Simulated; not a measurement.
Relaxation of C₃H₂F (6 atoms, charge -1, multiplicity 1), to a largest force component of 0.015 eV/Å in at most 40 steps.

Level of theory: RKS PBE-D4/6-31G*.

```xyz
6
Properties=species:S:1:pos:R:3
C -0.529 0.920 -0.043
C 0.161 -0.217 0.010
C 0.358 -1.471 0.078
F 1.664 -2.077 0.090
H -0.843 1.369 -0.985
H -0.812 1.476 0.850
```

Problem. Where does it end, and by what steps?

Solution. The run converged. Limits of this set-up: an anion without diffuse functions, the dipole of an ion depends on the origin. After 8 steps the energy has fallen by 0.151 eV; C2 moved furthest, 0.13 Å.

| step | energy less start (eV) | largest force component (eV/Å) | accepted |
| --- | --- | --- | --- |
| 0 | 0.0000 | 3.324 | yes |
| 1 | -0.1160 | 0.928 | yes |
| 2 | -0.1409 | 0.296 | yes |
| 3 | -0.1447 | 0.306 | yes |
| 4 | -0.1481 | 0.222 | yes |
| 5 | -0.1471 | 0.158 | no |
| 6 | -0.1507 | 0.028 | yes |
| 7 | -0.1509 | 0.017 | yes |
| 8 | -0.1509 | 0.011 | yes |

```xyz
6
Properties=species:S:1:pos:R:3
C -0.532 0.916 -0.044
C 0.060 -0.292 0.015
C 0.326 -1.583 0.086
F 1.717 -1.963 0.084
H -0.803 1.408 -0.996
H -0.768 1.513 0.856
```

Whether the end is a true minimum wasn't checked by a vibrational analysis.

The run took 10 s on 1 thread of Arm Neoverse V2 (shared host), peak memory 0.1 GiB.
